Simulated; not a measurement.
Input (B3LYP-D3(BJ)/def2-TZVP):

Input:
```yaml
crystal:
  periodic: [false, false, false]
  atoms:
    - {symbol: C, position_ang: [0.00084860, 0.15402241, 0.32660750]}
    - {symbol: H, position_ang: [0.00418195, 0.05671422, 1.45992407]}
    - {symbol: C, position_ang: [0.00746460, 1.57014517, -0.24510686]}
    - {symbol: H, position_ang: [-0.87540849, 2.10591531, 0.22551598]}
    - {symbol: H, position_ang: [0.89728463, 2.09672834, 0.22223359]}
    - {symbol: C, position_ang: [1.24012884, -0.61024634, -0.15416989]}
    - {symbol: H, position_ang: [1.27508664, -0.60018441, -1.24295640]}
    - {symbol: H, position_ang: [2.14555394, -0.12846357, 0.21464209]}
    - {symbol: H, position_ang: [1.24112927, -1.65303560, 0.18857506]}
    - {symbol: C, position_ang: [-1.25055953, -0.59482078, -0.14593999]}
    - {symbol: H, position_ang: [-1.29181074, -0.58605377, -1.23454366]}
    - {symbol: H, position_ang: [-1.26239695, -1.63695137, 0.19862732]}
    - {symbol: H, position_ang: [-2.14785414, -0.10125251, 0.22737635]}
basis:
  gaussian:
    orbitals: def2-TZVP
hamiltonian:
  xc: b3lyp
  dispersion: d3bj
total_charge: -1
relax: {f_tol: 0.002, max_steps: 150}
```

End of the output:

```
integrals: 0.08 GiB planned
1116 factors; their error is unknown
mean field: 0.82 GiB planned
mean field -4295.08535702 eV, -157.8414755571 hartree, gradient 1.6e-5 eV, S^2 0.000000; 0 other end points of the search recorded, 0 dependent functions left out
the calculation of the forces begins
reference -4295.08562377 eV, -157.8414853598 hartree; 17, 17 occupied and 161, 161 virtual orbitals, 1116 factors
relax step   6: F+E_penalty+E_count = -4295.48036798 eV  Δ(F+E_penalty+E_count) = -4.649e-5 eV  max|allowed force component| = 6.025e-3 eV/Å  Δτ_max = 0.0022 Å  (32 SCF iters, accepted)
these checks for a lower state are left out or cut short: starts, cluster_reference, orbital_swaps, neighbouring_geometries, increment
integrals: 0.08 GiB planned
1116 factors; their error is unknown
mean field: 0.82 GiB planned
mean field -4295.08536447 eV, -157.8414758309 hartree, gradient 1.6e-5 eV, S^2 0.000000; 0 other end points of the search recorded, 0 dependent functions left out
the calculation of the forces begins
reference -4295.08563123 eV, -157.8414856340 hartree; 17, 17 occupied and 161, 161 virtual orbitals, 1116 factors
relax step   7: F+E_penalty+E_count = -4295.48037091 eV  Δ(F+E_penalty+E_count) = -2.928e-6 eV  max|allowed force component| = 3.076e-3 eV/Å  Δτ_max = 0.0005 Å  (32 SCF iters, accepted)
these checks for a lower state are left out or cut short: starts, cluster_reference, orbital_swaps, neighbouring_geometries, increment
integrals: 0.08 GiB planned
1116 factors; their error is unknown
mean field: 0.82 GiB planned
mean field evaluation 64: about -4295.0848 eV, gradient 5.9e-1 eV
mean field -4295.08535889 eV, -157.8414756260 hartree, gradient 1.6e-5 eV, S^2 0.000000; 0 other end points of the search recorded, 0 dependent functions left out
the calculation of the forces begins
reference -4295.08562565 eV, -157.8414854290 hartree; 17, 17 occupied and 161, 161 virtual orbitals, 1116 factors
relax step   8: F+E_penalty+E_count = -4295.48037135 eV  Δ(F+E_penalty+E_count) = -4.426e-7 eV  max|allowed force component| = 5.255e-4 eV/Å  Δτ_max = 0.0007 Å  (32 SCF iters, accepted)
integrals: 0.08 GiB planned
1116 factors; their error is unknown
mean field: 0.82 GiB planned
mean field -4295.08535889 eV, -157.8414756260 hartree, gradient 1.6e-5 eV, S^2 0.000000; 1 other end points of the search recorded, 0 dependent functions left out
the calculation of the forces begins
reference -4295.08562565 eV, -157.8414854290 hartree; 17, 17 occupied and 161, 161 virtual orbitals, 1116 factors
Total energy: -4295.48063811 eV, -157.8560018690 hartree
Atom 0 at     0.000623     0.147867     0.331860 Å, force     0.000007     0.000071    -0.000107 eV/Å
Atom 1 at     0.003339     0.013869     1.450264 Å, force    -0.000024    -0.000061     0.000418 eV/Å
Atom 2 at     0.007496     1.570814    -0.174161 Å, force    -0.000101     0.000259    -0.000085 eV/Å
Atom 3 at    -0.874922     2.115110     0.204464 Å, force    -0.000077     0.000011     0.000030 eV/Å
Atom 4 at     0.898569     2.104627     0.199076 Å, force     0.000125     0.000015    -0.000032 eV/Å
Atom 5 at     1.243746    -0.609860    -0.154446 Å, force    -0.000397    -0.000478     0.000339 eV/Å
Atom 6 at     1.264243    -0.607263    -1.249493 Å, force     0.000088     0.000044    -0.000389 eV/Å
Atom 7 at     2.154685    -0.109814     0.190009 Å, force     0.000526     0.000207    -0.000029 eV/Å
Atom 8 at     1.266884    -1.648294     0.209894 Å, force     0.000193     0.000024    -0.000003 eV/Å
Atom 9 at    -1.254434    -0.595029    -0.146610 Å, force     0.000352    -0.000446     0.000342 eV/Å
Atom 10 at    -1.281742    -0.592205    -1.241507 Å, force    -0.000092     0.000092    -0.000450 eV/Å
Atom 11 at    -1.287639    -1.633115     0.217945 Å, force    -0.000153     0.000074    -0.000004 eV/Å
Atom 12 at    -2.157199    -0.084190     0.203489 Å, force    -0.000448     0.000187    -0.000029 eV/Å
Dipole moment:    -0.004213    -0.873862     0.323760 e Å
```
